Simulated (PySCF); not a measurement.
Isomers of C3H8N (doublet state), mass 58.066 u with the commonest isotopes. Method used: PBE0-D3(BJ)/def2-SVP geometry optimisation, gas phase (PySCF). One conformer each, none proved a minimum here; rigid rotors.

Task: Order these by dipole moment, largest first.
A. `[CH3:1][CH2:2][CH2:3][NH:4]` (doublet state) with C1–C2–C3–N4 180°, C2–C3–N4–H 3°
B. `[CH3:1][CH2:2][CH:3][NH2:4]` (doublet state) with C1–C2–C3–N4 69°, C2–C3–N4–H 46° and 175°
C. `[CH2:1][CH2:2][CH2:3][NH2:4]` (doublet state) with H–C1–C2–C3 -28° and 162°, C1–C2–C3–N4 58°, C2–C3–N4–H -174° and 68°

Result: A (1.97 D), C (1.59 D), B (1.14 D).

Task: Order these by rotational constant A, smallest first.
A. `[CH3:1][CH2:2][CH2:3][NH:4]` (doublet state) with C1–C2–C3–N4 180°, C2–C3–N4–H 3°
B. `[CH2:1][CH2:2][CH2:3][NH2:4]` (doublet state) with H–C1–C2–C3 -28° and 162°, C1–C2–C3–N4 58°, C2–C3–N4–H -174° and 68°
C. `[CH3:1][CH2:2][CH:3][NH2:4]` (doublet state) with C1–C2–C3–N4 69°, C2–C3–N4–H 46° and 175°
D. `[CH3:1][CH:2][CH2:3][NH2:4]` (doublet state) with C1–C2–C3–N4 -166°, C2–C3–N4–H 65° and -177°

Result: B (14775 MHz), C (16291 MHz), A (26393 MHz), D (28697 MHz).

Task: Order these by radius of gyration √(Σ m r²/M), smallest first.
A. `[CH3:1][CH2:2][CH2:3][NH:4]` (doublet state) with C1–C2–C3–N4 180°, C2–C3–N4–H 3°
B. `[CH2:1][CH2:2][CH2:3][NH2:4]` (doublet state) with H–C1–C2–C3 -28° and 162°, C1–C2–C3–N4 58°, C2–C3–N4–H -174° and 68°
C. `[CH3:1][CH2:2][CH:3][NH2:4]` (doublet state) with C1–C2–C3–N4 69°, C2–C3–N4–H 46° and 175°
D. `[CH3:1][CH:2][CH2:3][NH2:4]` (doublet state) with C1–C2–C3–N4 -166°, C2–C3–N4–H 65° and -177°

Result: B (1.450 Å), C (1.485 Å), A (1.576 Å), D (1.593 Å).

```tsv
SMILES	point group	Ia (u·Å²)	Ib (u·Å²)	Ic (u·Å²)	κ	μa (D)	μb (D)	μc (D)
CC[CH]N	C1	31.02	106.39	118.82	-0.92	1.00	0.18	0.52
CCC[NH]	–	19.15	129.78	139.56	-0.98	1.82	0.73	0.06
[CH2]CCN	C1	34.21	95.61	114.41	-0.83	1.14	0.97	0.54
C[CH]CN	C1	17.61	134.52	142.75	-0.98	0.05	0.96	0.82
```

Timing: 4 timed runs behind this (PBE0-D3(BJ)/def2-SVP geometry optimisation; inputs of 12 atoms) took 16 to 72 s of wall time each, on one thread (processor not recorded).
